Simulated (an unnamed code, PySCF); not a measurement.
System: C4H9O, charge 0, multiplicity 2. It need not be the lowest isomer of its formula. SMILES: CC(C)C[O]
Geometry from a B3LYP-D3(BJ)/def2-TZVP (unnamed code) optimisation:
```xyz
14

C     -1.5872    -0.8095    -0.3891
C     -0.4879     0.0590     0.2198
C     -0.4238     1.4392    -0.4280
C      0.8632    -0.6557     0.1177
O      1.9248    -0.0221     0.6858
H     -2.5630    -0.3325    -0.2864
H     -1.6419    -1.7883     0.0932
H     -1.4097    -0.9716    -1.4562
H     -0.6949     0.1855     1.2881
H     -0.2590     1.3528    -1.5063
H      0.3920     2.0276    -0.0074
H     -1.3554     1.9872    -0.2768
H      0.8081    -1.6941     0.4940
H      1.1405    -0.7875    -0.9512
```
Charge 0, spin multiplicity 2.


Property: enthalpy of formation at 298 K (from the atomisation energy, B3LYP-D3(BJ)/def2-TZVP harmonic zero-point and thermal terms from PySCF, and the atoms' enthalpies of formation in the G2/97 table; no spin-orbit terms, and no core term in the frozen-core levels), in kJ/mol. Valence correlation only, unless marked. UHF or UKS for open shells. No spin-orbit coupling. Non-relativistic. The coupled-cluster limit lacks core correlation, which all-electron functionals hold. CBS marks a two-point X^-3 extrapolation of the correlation energy; Hartree-Fock from the larger set. [CCSD(T)-MP2]/basis is that difference in the basis named.

```tsv
level	program	enthalpy of formation at 298 K (kJ/mol)	minus last row
B2PLYP/def2-TZVPD	unnamed code	6.3	59.9
MP2/cc-pVDZ	unnamed code	273.1	326.7
RI-MP2/CBS(cc-pVTZ,cc-pVQZ)	unnamed code	-96.7	-43.1
SCS-MP2/STO-3G	unnamed code	-174.2	-120.6
CCSD(T)/STO-3G	unnamed code	-223.6	-170.0
RI-MP2/CBS(cc-pVTZ,cc-pVQZ)+[CCSD(T)-MP2]/cc-pVQZ	unnamed code	-55.7	-2.1
CCSD(T)/CBS(cc-pVTZ,cc-pVQZ)	unnamed code	-53.6	0.0
```
